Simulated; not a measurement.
How far each method lies from RCCSDT(Q) for C₅H₈, singlet

Geometry: MP2(full)/6-31G*, from the G2/97 set.

| atom | x (Å) | y (Å) | z (Å) |
| --- | --- | --- | --- |
| C | 0.0000 | 0.0000 | 0.0000 |
| C | 0.0000 | 0.7620 | 1.2658 |
| C | 0.0000 | -0.7620 | 1.2658 |
| C | 0.7620 | 0.0000 | -1.2658 |
| C | -0.7620 | 0.0000 | -1.2658 |
| H | -0.9140 | 1.2651 | 1.5681 |
| H | 0.9140 | 1.2651 | 1.5681 |
| H | -0.9140 | -1.2651 | 1.5681 |
| H | 0.9140 | -1.2651 | 1.5681 |
| H | 1.2651 | -0.9140 | -1.5681 |
| H | 1.2651 | 0.9140 | -1.5681 |
| H | -1.2651 | -0.9140 | -1.5681 |
| H | -1.2651 | 0.9140 | -1.5681 |

Basis cc-pVDZ. Correlated methods freeze the noble-gas cores, which leaves 28 electrons in 105 orbitals. Prefix R: restricted or restricted open-shell reference. Active spaces: frontier = (8e, 8o) about the gap.

Full CI isn't at hand for all of this; RCCSDT(Q) serves as the reference, and is uncertain by about the last step of the cluster series.

```
UHF ⟨S²⟩                          : 0.000
T1 diagnostic (RCCSD)             : 0.0071
largest doubles amplitude (RCCSD) : 0.024
```

| level | E − E(RCCSDT(Q)) (mEh) | share of correlation (%) | wall time |
| --- | --- | --- | --- |
| RHF | 769.62 | 0.00 | – |
| RMP2 | 79.50 | 89.67 | – |
| CISD | 153.36 | 80.07 | 2.2 min |
| RCCSD | 27.35 | 96.45 | – |
| RCCSD(T) | 2.31 | 99.70 | 1.8 s (H100) |
| BCCD(T) | 2.23 | 99.71 | 1.7 s (H100) |
| RCCSDT | 1.64 | 99.79 | – |
| CASSCF (frontier space) | 687.54 | 10.67 | – |
| NEVPT2 (frontier space) | 98.20 | 87.24 | 13 s (H100) |
| MRCISD (frontier space) | 126.30 | 83.59 | – |
| MRCISD+Q (frontier space) | 27.63 | 96.41 | 5.5 s (H100) |

The correlation energy at RCCSDT(Q), counted from RHF, is -20.942 eV. That run took 58 s on 5 threads of AMD EPYC 7R13 with a whole H100 80 GB, shared host.

Times hold each run's SCF and search for its determinant on a shared host, so for small cases they say little of a method's own cost; rows without a card ran on 1 thread of AMD EPYC 7R13.

Atomization energy (electronic, same basis, no zero-point term; atoms at the same level, unrestricted beside the R rows where the molecule is a closed shell, with restricted open-shell steps beyond CCSDT(Q)) at RCCSDT(Q): 4995.2 kJ/mol. Errors of other levels:

```csv
level,error (kJ/mol)
RHF,-1047.0
RMP2,85.3
CISD,-379.7
RCCSD,-55.3
RCCSD(T),-1.7
BCCD(T),-1.0
RCCSDT,-4.0
```

This basis is far from its limit, so the value isn't to be set against a measured one. Truncated CI isn't size-consistent, which counts against it in atomization.
